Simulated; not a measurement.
C3H8O2, SMILES `COCCO`. Charge 0, multiplicity 1. The geometry is a stationary point of PBE0-D4/def2-TZVP. It is a higher conformer; a search finds a lower one.

```xyz
13

C    -0.712    1.961   -0.351
O    -0.841    0.669    0.173
C     0.248   -0.152   -0.143
C    -0.002   -1.525    0.443
O     1.052   -2.416    0.155
H    -1.597    2.527   -0.059
H     0.181    2.468    0.043
H    -0.644    1.946   -1.448
H     1.181    0.269    0.270
H     0.381   -0.233   -1.232
H    -0.181   -1.435    1.522
H    -0.902   -1.953   -0.004
H     1.834   -2.127    0.632
```

Question: What is the dipole moment at B3LYP/def2-TZVPP? (An estimate is asked.)

Answer: Computed: 1.97 D, with components (1.00, 1.67, 0.29) D in this frame, pointing from negative to positive charge.

Question: And with PBE, r2SCAN, ωB97M-V? (An estimate is asked.)

Answer: The calculation gave: PBE 1.85 D, r2SCAN 1.91 D, ωB97M-V 1.98 D.

Question: Give the Mulliken charges with B3LYP, ωB97M-V, PBE in def2-TZVPP. (Best estimate.)

Answer: The calculation gave: 
```csv
atom,B3LYP,ωB97M-V,PBE
C1,-0.13,-0.18,-0.14
O2,-0.32,-0.30,-0.25
C3,0.03,-0.04,-0.02
C4,0.06,0.00,0.04
O5,-0.35,-0.32,-0.31
H6,0.12,0.13,0.11
H7,0.08,0.10,0.08
H8,0.08,0.10,0.08
H9,0.04,0.07,0.04
H10,0.07,0.10,0.06
H11,0.07,0.09,0.06
H12,0.08,0.10,0.08
H13,0.18,0.17,0.18
```

B3LYP here is the variant with VWN-RPA as its local correlation; programs differ in this.

Wall times of runs on this molecule (13 atoms): PBE0-D4/def2-TZVPP single point, 2.8 s; wB97M-V/def2-TZVPP single point, 11 s; PBE0-D4/def2-TZVP relaxation, 19 s. They ran on 4 threads of Arm Neoverse V1. The hosts were shared, and the program was a development build.
